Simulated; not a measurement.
System: C₇H₁₅ (charge 0, doublet). It need not be the lowest isomer of its formula. 
Structure (B3LYP-D3(BJ)/def2-TZVP minimum search):
```
C
C 1 1.5340
H 2 1.0909 1 111.87
H 2 1.0923 3 107.47 1 -121.50
H 2 1.0927 3 107.98 4 -116.06
C 1 1.5341 2 109.54 3 -57.80
H 6 1.0909 1 111.79 2 57.58
H 6 1.0923 7 107.51 1 121.50
H 6 1.0927 7 107.99 8 116.10
C 1 1.5344 2 108.81 3 -176.71
H 10 1.0923 1 110.96 2 59.49
H 10 1.0924 11 107.92 1 -121.84
H 10 1.0925 11 107.90 12 -116.32
C 1 1.5425 2 110.91 3 64.85
H 14 1.0946 1 108.37 2 175.46
H 14 1.0955 15 106.11 1 116.03
C 14 1.5312 15 108.39 16 116.20
H 17 1.0948 14 110.44 15 63.65
H 17 1.1013 18 104.94 14 -117.62
C 17 1.4849 18 109.52 19 -117.42
H 20 1.0813 17 121.02 18 37.28
H 20 1.0822 21 117.82 17 -172.54
```
Charge 0, spin multiplicity 2.


Quantity: enthalpy of formation at 298 K (from the atomisation energy, B3LYP-D3(BJ)/def2-TZVP harmonic zero-point and thermal terms from the program, and the atoms' enthalpies of formation in the G2/97 table; no spin-orbit terms, and no core term in the frozen-core levels), in eV. Cores are frozen in the correlated levels unless marked. Open shells are spin-unrestricted. Spin-orbit coupling is left out. Non-relativistic. The coupled-cluster limit lacks core correlation, which all-electron functionals hold. CBS marks a two-point X^-3 extrapolation of the correlation energy; Hartree-Fock from the larger set. The bracket is a focal-point correction in the basis named.

```json
[
 {"level": "HF/STO-3G", "program": "unnamed code", "enthalpy of formation at 298 K (eV)": "3.97", "minus last row": "3.85"},
 {"level": "PBE/def2-TZVPD", "program": "unnamed code", "enthalpy of formation at 298 K (eV)": "-0.88", "minus last row": "-1.00"},
 {"level": "PBE-D3(BJ)/def2-TZVPD", "program": "unnamed code + dftd3", "enthalpy of formation at 298 K (eV)": "-1.42", "minus last row": "-1.54"},
 {"level": "PBE-D4/def2-TZVPD", "program": "unnamed code + dftd4", "enthalpy of formation at 298 K (eV)": "-1.38", "minus last row": "-1.50"},
 {"level": "r2SCAN/def2-TZVPD", "program": "unnamed code", "enthalpy of formation at 298 K (eV)": "0.01", "minus last row": "-0.11"},
 {"level": "BHLYP-D4/def2-TZVPD", "program": "unnamed code + dftd4", "enthalpy of formation at 298 K (eV)": "1.88", "minus last row": "1.76"},
 {"level": "r2SCANh-D4/def2-TZVPD", "program": "unnamed code + dftd4", "enthalpy of formation at 298 K (eV)": "0.13", "minus last row": "0.01"},
 {"level": "r2SCANh/def2-TZVPD", "program": "unnamed code", "enthalpy of formation at 298 K (eV)": "0.28", "minus last row": "0.16"},
 {"level": "HSE06-D4/def2-TZVPD", "program": "unnamed code + dftd4", "enthalpy of formation at 298 K (eV)": "-0.59", "minus last row": "-0.71"},
 {"level": "LC-wPBE/def2-TZVPD", "program": "unnamed code", "enthalpy of formation at 298 K (eV)": "0.19", "minus last row": "0.07"},
 {"level": "wB97X-V/def2-TZVPD", "program": "unnamed code", "enthalpy of formation at 298 K (eV)": "0.11", "minus last row": "-0.01"},
 {"level": "B2GP-PLYP-D3(BJ)/def2-TZVPD", "program": "unnamed code + dftd3", "enthalpy of formation at 298 K (eV)": "1.15", "minus last row": "1.03"},
 {"level": "B2GP-PLYP-D4/def2-TZVPD", "program": "unnamed code + dftd4", "enthalpy of formation at 298 K (eV)": "1.21", "minus last row": "1.09"},
 {"level": "MP2/STO-3G", "program": "unnamed code", "enthalpy of formation at 298 K (eV)": "-3.58", "minus last row": "-3.70"},
 {"level": "SCS-MP2/STO-3G", "program": "unnamed code", "enthalpy of formation at 298 K (eV)": "-4.21", "minus last row": "-4.33"},
 {"level": "CCSD/STO-3G", "program": "unnamed code", "enthalpy of formation at 298 K (eV)": "-4.76", "minus last row": "-4.88"},
 {"level": "CCSD/6-31G*", "program": "unnamed code", "enthalpy of formation at 298 K (eV)": "8.02", "minus last row": "7.90"},
 {"level": "CCSD/cc-pVTZ", "program": "unnamed code", "enthalpy of formation at 298 K (eV)": "2.99", "minus last row": "2.87"},
 {"level": "CCSD(T)/STO-3G", "program": "unnamed code", "enthalpy of formation at 298 K (eV)": "-4.84", "minus last row": "-4.96"},
 {"level": "CCSD(T)/6-31G*", "program": "unnamed code", "enthalpy of formation at 298 K (eV)": "7.39", "minus last row": "7.27"},
 {"level": "RI-MP2/CBS(cc-pVTZ,cc-pVQZ)+[CCSD(T)-MP2]/cc-pVTZ", "program": "unnamed code", "enthalpy of formation at 298 K (eV)": "0.12", "minus last row": "0.00"}
]
```
